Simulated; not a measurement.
System: trimethoxy(sulfanyl)silane, C3H10O3SSi (charge 0, singlet). 
Coordinates optimised at B3LYP-D3(BJ)/def2-TZVP:
```
Si
O 1 1.6265
C 2 1.4249 1 124.40
H 3 1.0892 2 107.69 1 -176.96
H 3 1.0915 4 109.37 2 -120.58
H 3 1.0931 4 108.95 5 -118.99
O 1 1.6270 2 107.39 3 43.69
C 7 1.4214 1 124.75 2 -178.25
H 8 1.0893 7 107.87 1 -177.32
H 8 1.0922 9 109.21 7 120.49
H 8 1.0932 9 109.02 10 119.11
O 1 1.6322 2 114.36 3 -74.77
C 12 1.4217 1 125.45 2 -58.82
H 13 1.0893 12 107.85 1 177.77
H 13 1.0926 14 109.04 12 -120.76
H 13 1.0928 14 109.07 15 -118.59
S 1 2.1361 2 107.72 3 166.90
H 17 1.3435 1 93.93 2 -42.17
```


Property: enthalpy of formation at 298 K (from the atomisation energy, B3LYP-D3(BJ)/def2-TZVP harmonic zero-point and thermal terms from the program, and the atoms' enthalpies of formation in the G2/97 table, which holds older values for B and Si; no spin-orbit terms, and no core term in the frozen-core levels), in kcal/mol. Cores are frozen in the correlated levels unless marked. UHF or UKS for open shells. Spin-orbit coupling is left out. Non-relativistic unless marked X2C. The coupled-cluster limit lacks core correlation, which all-electron functionals hold. CBS marks a two-point X^-3 extrapolation of the correlation energy; Hartree-Fock from the larger set. [CCSD(T)-MP2]/basis is that difference in the basis named.

```csv
level,program,enthalpy of formation at 298 K (kcal/mol),minus last row
HF/STO-3G,unnamed code,92.6,324.4
HF/cc-pV(D+d)Z,unnamed code,275.3,507.1
revPBE-D3(BJ)/def2-TZVPD,unnamed code + dftd3,-202.6,29.2
PBE0/def2-QZVPP,unnamed code,-215.6,16.2
r2SCAN0-D4/def2-TZVPD,unnamed code + dftd4,-201.1,30.7
HSE06-D4/def2-TZVPD,unnamed code + dftd4,-222.9,8.9
HSE06/def2-TZVPD,unnamed code,-214.1,17.7
B2GP-PLYP-D4/def2-TZVPD,unnamed code + dftd4,-203.5,28.3
SCS-MP2/cc-pV(D+d)Z,unnamed code,-96.0,135.8
CCSD/6-31G,unnamed code,123.1,354.9
CCSD/aug-cc-pV(D+d)Z,unnamed code,-88.0,143.8
CCSD/cc-pV(T+d)Z,unnamed code,-158.2,73.6
CCSD(T)/aug-cc-pV(T+d)Z,unnamed code,-194.6,37.2
X2C-CCSD(T)/cc-pVTZ-DK,unnamed code,-174.2,57.6
"RI-MP2/CBS(aug-cc-pV(T+d)Z,aug-cc-pV(Q+d)Z)+[CCSD(T)-MP2]/aug-cc-pV(T+d)Z",unnamed code,-231.8,0.0
```
